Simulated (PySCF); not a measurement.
Gas-phase reaction: C2H3 (vinyl) + CH3COOH = CH3CHO (ethanal) + CH3CO (acetyl)

Method: PySCF energies plus ideal-gas RRHO corrections (1 bar). 'Table' is the NASA 1993 thermochemical table (part measured, part estimated). † marks an energy on the PBE0/def2-TZVP geometry and frequencies; other levels use their own. Open shells (unrestricted): C2H3 (vinyl) (multiplicity 2), CH3CO (acetyl) (multiplicity 2); the rest are closed-shell singlets. B3LYP is the form with VWN-RPA correlation. The table's entry may be an old estimate for C2H3 (vinyl), CH3CO (acetyl) (not checked at source).

```csv
level,"ΔH°(298 K), kJ"
table,-56.3
B3LYP/def2-TZVP†,-52.6
PBE/def2-SVP,…
PBE0/def2-QZVP†,-43.6
PBE0/def2-TZVP,…
r2SCAN/def2-TZVP†,-38.2
LDA/def2-TZVP†,-39.0
ωB97M-V/def2-TZVP†,…
ωB97X-V/def2-TZVP†,…
```

### Question
Complete the blanks.

### Answer

- PBE/def2-SVP, ΔH°(298 K), kJ: -53.8
- PBE0/def2-TZVP, ΔH°(298 K), kJ: -45.7
- ωB97M-V/def2-TZVP†, ΔH°(298 K), kJ: -47.2
- ωB97X-V/def2-TZVP†, ΔH°(298 K), kJ: -54.9
